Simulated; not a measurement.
Born–Oppenheimer molecular dynamics of BH$_{3}$O (5 atoms, charge 0, multiplicity 1). It starts from a relaxed structure.

The calculation used RKS PBE/def2-SVP.

| Property | Result |
| --- | --- |
| ensemble | NVT, Nosé–Hoover chain |
| time step | 0.5 fs |
| steps asked | 100 |
| set temperature | 500 K |
| thermostat | time constant 1 fs, chain length 1 |
| seed | 692619 |

Frames 2.5 fs apart, positions in Å, forces in eV/Å.

Velocities at 10 fs (Å/ps):

```
B -3.97 0.08 -11.04
O 0.12 -0.19 5.23
H 14.81 -0.34 16.31
H 10.70 1.20 13.36
H 15.24 1.24 5.72
```

```xyz
5
Properties=species:S:1:pos:R:3:forces:R:3 time_fs=10 energy_less_start_eV=0.569 T=398
B -0.083 -0.037 0.032 4.73 0.60 -1.04
O 0.034 -0.112 1.360 -1.14 -0.17 0.24
H -0.876 -0.171 1.681 -0.52 -0.09 0.99
H 1.057 0.093 -0.508 -0.43 -0.21 0.41
H -0.815 0.035 -0.838 -2.64 -0.13 -0.60
5
Properties=species:S:1:pos:R:3:forces:R:3 time_fs=12.5 energy_less_start_eV=0.402 T=675
B -0.080 -0.036 0.000 4.01 0.45 1.13
O 0.032 -0.113 1.374 -1.13 -0.07 -1.34
H -0.856 -0.175 1.758 -0.39 -0.06 0.55
H 1.073 0.090 -0.459 -0.36 -0.18 0.02
H -0.858 0.035 -0.847 -2.13 -0.14 -0.36
5
Properties=species:S:1:pos:R:3:forces:R:3 time_fs=15 energy_less_start_eV=0.246 T=336
B -0.066 -0.033 -0.012 1.68 0.36 0.95
O 0.029 -0.113 1.378 -1.58 -0.08 -1.32
H -0.856 -0.179 1.814 0.37 0.02 -0.12
H 1.070 0.082 -0.435 0.05 -0.10 -0.31
H -0.950 0.029 -0.859 -0.52 -0.20 0.81
5
Properties=species:S:1:pos:R:3:forces:R:3 time_fs=17.5 energy_less_start_eV=0.203 T=551
B -0.043 -0.029 -0.017 -0.68 0.15 0.88
O 0.019 -0.114 1.376 -0.81 -0.01 -1.30
H -0.836 -0.181 1.856 0.14 0.02 -0.34
H 1.071 0.069 -0.435 0.44 -0.01 -0.56
H -1.068 0.011 -0.818 0.91 -0.15 1.32
5
Properties=species:S:1:pos:R:3:forces:R:3 time_fs=20 energy_less_start_eV=0.141 T=542
B -0.027 -0.025 -0.016 -1.12 -0.03 1.00
O 0.009 -0.115 1.370 0.26 0.07 -1.29
H -0.816 -0.182 1.874 -0.43 0.00 -0.21
H 1.090 0.057 -0.462 0.11 0.01 -0.41
H -1.118 -0.011 -0.724 1.18 -0.05 0.91
5
Properties=species:S:1:pos:R:3:forces:R:3 time_fs=22.5 energy_less_start_eV=0.069 T=368
B -0.018 -0.021 -0.011 -0.13 -0.16 1.08
O 0.001 -0.115 1.361 0.72 0.09 -0.56
H -0.817 -0.183 1.877 -0.35 0.01 -0.36
H 1.112 0.048 -0.508 -0.53 0.01 -0.02
H -1.104 -0.034 -0.589 0.30 0.05 -0.14
5
Properties=species:S:1:pos:R:3:forces:R:3 time_fs=25 energy_less_start_eV=0.116 T=644
B -0.011 -0.019 0.001 0.73 -0.21 0.85
O -0.004 -0.115 1.350 0.69 0.04 0.67
H -0.839 -0.183 1.855 0.08 0.05 -0.59
H 1.099 0.040 -0.548 -0.56 0.04 0.17
H -1.076 -0.050 -0.485 -0.95 0.08 -1.10
5
Properties=species:S:1:pos:R:3:forces:R:3 time_fs=27.5 energy_less_start_eV=0.179 T=370
B 0.002 -0.017 0.021 -0.11 -0.25 -0.52
O -0.006 -0.115 1.339 1.06 -0.01 2.11
H -0.867 -0.180 1.791 0.06 0.03 -0.37
H 1.050 0.032 -0.595 -0.01 0.10 0.14
H -1.089 -0.067 -0.405 -0.99 0.13 -1.35
5
Properties=species:S:1:pos:R:3:forces:R:3 time_fs=30 energy_less_start_eV=0.214 T=606
B 0.013 -0.017 0.037 -2.22 -0.27 -2.22
O -0.005 -0.115 1.336 1.32 -0.03 2.71
H -0.894 -0.175 1.704 -0.30 -0.02 0.13
H 0.999 0.031 -0.633 0.56 0.12 -0.01
H -1.158 -0.075 -0.410 0.64 0.20 -0.61
5
Properties=species:S:1:pos:R:3:forces:R:3 time_fs=32.5 energy_less_start_eV=0.295 T=454
B 0.015 -0.018 0.044 -2.65 -0.21 -3.11
O 0.001 -0.115 1.343 0.31 -0.07 2.59
H -0.938 -0.170 1.606 0.31 -0.01 0.34
H 0.971 0.036 -0.676 0.56 0.10 0.15
H -1.207 -0.074 -0.455 1.47 0.20 0.03
5
Properties=species:S:1:pos:R:3:forces:R:3 time_fs=35 energy_less_start_eV=0.265 T=487
B 0.002 -0.021 0.035 -1.23 -0.08 -2.54
O 0.010 -0.115 1.361 -0.91 -0.04 0.90
H -0.973 -0.164 1.511 0.95 -0.02 0.72
H 0.971 0.050 -0.719 0.08 0.03 0.61
H -1.175 -0.059 -0.511 1.10 0.11 0.30
5
Properties=species:S:1:pos:R:3:forces:R:3 time_fs=37.5 energy_less_start_eV=0.220 T=507
B -0.013 -0.024 0.016 0.57 0.02 -0.87
O 0.015 -0.115 1.378 -0.42 0.07 -0.90
H -0.957 -0.162 1.478 0.04 -0.08 1.11
H 0.976 0.062 -0.720 -0.02 -0.02 0.67
H -1.101 -0.042 -0.539 -0.16 0.02 -0.01
```

Of the whole run (50 fs, mean temperature of the second half 507 K): The conserved energy stayed within 0.77 meV per atom of its start (net change 0.075 meV per atom), so the integration is sound. A run of 0.05 ps of so small a system gives no equilibrium averages.

Run time: 45 s on 1 thread of Arm Neoverse V2, on a shared host, peak memory 0.08 GiB.
